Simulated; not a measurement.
1T (CdI2-type) ZrTe2 was calculated with rVV10 (PAW).

Run with plane-wave cutoff 520 eV, 18×18×8 k mesh (along the axes of the cell as run), Fermi–Dirac smearing 0.05 eV, scalar-relativistic PAW data made under PBE.

Properties against volume:

Shape and atoms are relaxed at each volume.

```tsv
V (Å³/atom)	P (GPa)	c (Å)	a (Å)
30.093	1.39	6.620	3.968
30.720	0.64	6.674	3.993
31.347	0.01	6.736	4.015
31.974	-0.54	6.799	4.036
32.601	-0.96	6.875	4.053
```

Note: the relaxation could not lower the start's symmetry, so the cell can be a saddle point above a distorted one; the bulk modulus comes from volumes at which shape and atoms were relaxed.

The program is an electronic-structure code.
